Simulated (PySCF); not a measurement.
**Does the structure fit the spectrum?**

A compound C3H3N3 gives the data below (simulated from a calculation) and was assigned the structure `c1cnnnc1`.

¹³C{¹H} NMR (computed): δ 164.0 (CH), 157.9 (CH), 153.5 (CH).

¹H NMR (400 MHz, computed): δ 10.13 (d, J = 2.4 Hz, 1H), 9.73 (t, J = 2.5 Hz, 1H), 8.72 (d, J = 2.6 Hz, 1H).

PySCF 2.14 calculation with GIAO PBE0/pcSseg-1 shieldings, J couplings at B3LYP/pcJ-1 and coordinates at the GFN2-xTB level; non-relativistic, in vacuum, single conformer.

Shifts are taken against calculated references (same method and geometry level): TMS for ¹H (31.72 ppm) and ¹³C (186.93 ppm).

Q: Compare with the shifts computed for the proposed structure, pairing carbons in order of shift.

A: Mapped SMILES: `[cH:1]1[cH:2][n:3][n:4][n:5][cH:6]1`. Each H is labelled by its parent atom.

| atom | computed for proposal | given list | difference |
| --- | --- | --- | --- |
| C2 | 153.7 | 164.0 | -10.3 |
| C6 | 153.7 | 157.9 | -4.2 |
| C1 | 123.2 | 153.5 | -30.3 |

The rms difference is 18.6 ppm and the largest -30.3 ppm at C1 (aromatic CH). The proposal also would give 2 carbon signals, not 3. The proposal doesn't fit.

Q: Which isomer fits?

A: SMILES c1cnncn1.

Carbon types of the structure: 3 × CH, which accounts for all hydrogens. δC 164.0: aromatic CH between two ring heteroatoms. δC 157.9, 153.5: aromatic CH next to a ring nitrogen; the adjacent pyridine-type nitrogen withdraws density from it. δH 10.13: hydrogen on an aromatic CH between two ring heteroatoms; the ring current deshields protons in the ring plane. δH 9.73, 8.72: hydrogen on an aromatic CH next to a ring nitrogen; ring current plus the neighbouring ring nitrogen.

This is the structure that produced the data.

Splittings below 1 Hz are ignored in the labels, and close J values are merged. Unscaled 3J(H,H) at this level run about 10 % above measured values. Shifts are as computed. Against solution values, carbons near 30 ppm lie about +3 ppm off and those near 130 ppm about +5 ppm. Of 1211 compounds with measured shifts, 218 miss one by over three times the rms of a fit or turn the order of signals round; such compounds aren't used in these exercises.

Wall times with 9 atoms in the input: PBE0/pcSseg-1 NMR shielding (2 runs), 8 to 10 s each; B3LYP/pcJ-1 indirect spin-spin coupling, 30 s. They ran on one thread of Arm Neoverse V1 (where recorded). This isn't a like-for-like benchmark. Some hosts were shared with other jobs, which can slow a run.
